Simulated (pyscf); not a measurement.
## Substitution at C: `[F-]` + `[CH2]=[CH][Cl]` → `[CH2]=[CH][F]` + `[Cl-]`

Gas phase, singlet surface, charge -1. Bonds broken: C3–Cl4. Bonds formed: F1–C3. Optimised with ωB97X-D3(BJ)/def2-SVPD in PySCF. Correlated levels are frozen-core, on RHF or UHF. ΔMP2 is the change of the MP2 total energy from the triple- to the quadruple-zeta basis.

Transition state (Å):

```xyz
7

F      0.7029    -1.7190     0.1519
C     -0.7177     0.4771     0.1436
C     -0.0815    -0.4755    -0.6173
Cl    -1.1644    -1.5754    -1.6448
H     -1.6307     0.2422     0.6953
H     -0.1499     1.3698     0.4206
H      0.7725    -0.1751    -1.2299
```

One imaginary mode, 290i cm⁻¹; descent along it reached the two sides named, in the forms told below.

```json
[
 {"bond": "C3–Cl4", "change": "breaks", "reactant side (Å)": "1.778", "saddle": "1.854", "product side": "3.4"},
 {"bond": "F1–C3", "change": "forms", "reactant side (Å)": "2.7", "saddle": "1.659", "product side": "1.362"}
]
```

Electronic energies relative to the separated reactants (eV):

| level | barrier | reaction energy | reverse barrier |
|---|---|---|---|
| ωB97X-D3(BJ)/def2-TZVPD | 0.03 | -1.47 | 1.50 |
| PBE/def2-TZVPD | -0.21 | -1.40 | 1.19 |
| r²SCAN/def2-TZVPD | -0.27 | -1.59 | 1.32 |
| B3LYP-D3(BJ)/def2-TZVPD | -0.01 | -1.49 | 1.48 |
| PBE0-D3(BJ)/def2-TZVPD | -0.16 | -1.54 | 1.38 |
| M06-2X/def2-TZVPD | -0.14 | -1.67 | 1.53 |
| ωB97M-D3(BJ)/def2-TZVPD | 0.00 | -1.55 | 1.54 |
| HF/def2-TZVPD | 0.43 | -2.05 | 2.48 |
| MP2/def2-QZVPPD | -0.03 | -1.38 | 1.35 |
| CCSD/def2-TZVPPD | 0.12 | -1.57 | 1.69 |
| CCSD(T)/def2-TZVPPD | 0.02 | -1.49 | 1.51 |
| CCSD(T)/def2-TZVPPD + ΔMP2(QZVPPD) | 0.00 | -1.51 | 1.51 |

With CCSD(T)/def2-TZVPPD + ΔMP2(QZVPPD) energies and thermal terms (ideal gas, 1 atm, RRHO with modes under 100 cm⁻¹ raised to 100, one conformer, R ln 2 for rigid chiral ones), in eV:

```tsv
T (K)	ΔH‡	ΔG‡	ΔH	ΔG
298	-0.06	0.28	-1.49	-1.48
600	-0.07	0.63	-1.49	-1.46
900	-0.07	0.98	-1.50	-1.44
1200	-0.08	1.33	-1.50	-1.43
```

On the reactant side the descent ends in a bound adduct, 0.84 eV under the separated species and 0.87 eV under the saddle at ωB97X-D3(BJ)/def2-TZVPD. On the product side the descent ends in a bound adduct, 0.42 eV under the separated species and 1.92 eV under the saddle at ωB97X-D3(BJ)/def2-TZVPD. At PBE, r²SCAN, B3LYP-D3(BJ), PBE0-D3(BJ), M06-2X, MP2 the saddle lies under the separated reactants, which points to a path from their complex (located at ωB97X-D3(BJ) alone). This is the saddle that the search found; another between the same sides may lie lower. The F–C–Cl angle at the attacked C is 95°: fluoride attacks the π system from outside the molecular plane, a known route at vinylic carbon, and not in the plane from behind the chlorine. The CCSD(T) − MP2 part came from the unnamed code, without density fitting, on the same reference.
